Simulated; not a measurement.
Two isomers of C5H10: A = `CC=C(C)C`, B = `C[C@H]1C[C@@H]1C`.

Program: an electronic-structure code. Geometries: PBE0-D4/def2-TZVP. ΔE: electronic, gas phase. CCSD(T)/CBS is the MP2 limit (def2-TZVPP, def2-QZVPP) plus CCSD(T) − MP2 in def2-TZVPP, frozen cores. Functionals use def2-TZVPP. B3LYP here is the variant with VWN-RPA as its local correlation; programs differ in this.

Which isomer does CCSD(T)/CBS put lower? Give the gap. (An estimate is asked.)

The program gave: A, by 34.6 kJ/mol.

Give E(B) − E(A) in kJ/mol with ωB97M-V, MP2/def2-TZVPP, PBE0-D4, B3LYP-D4, CCSD(T)/def2-TZVPP, B3LYP, HF/def2-TZVPP. (Estimate.)

The calculation gave: ωB97M-V 28.1, MP2/def2-TZVPP 24.4, PBE0-D4 23.1, B3LYP-D4 43.4, CCSD(T)/def2-TZVPP 33.4, B3LYP 42.6, HF/def2-TZVPP 39.6. None reverses the order clearly.

Largest T1 diagnostic: 0.010.

From PBE to PBE0 (25 % exact exchange), in def2-TZVPP and without D4, E(B) − E(A) moves by −7.5 kJ/mol. In def2-TZVPP, CCSD(T) changes the Hartree–Fock value by −6.2 kJ/mol (the triples alone add +1.9 kJ/mol) and MP2 changes it by −15.2 kJ/mol.

Wall times of runs on species here (15 atoms): PBE0-D4/def2-TZVPP single point (2 runs), 3.2 to 5.5 s each; CCSD(T)/def2-TZVPP single point (2 runs), 13 to 20 min each. They ran on 4 threads of Arm Neoverse N1 or Arm Neoverse V1. The hosts were shared, and the program was a development build.
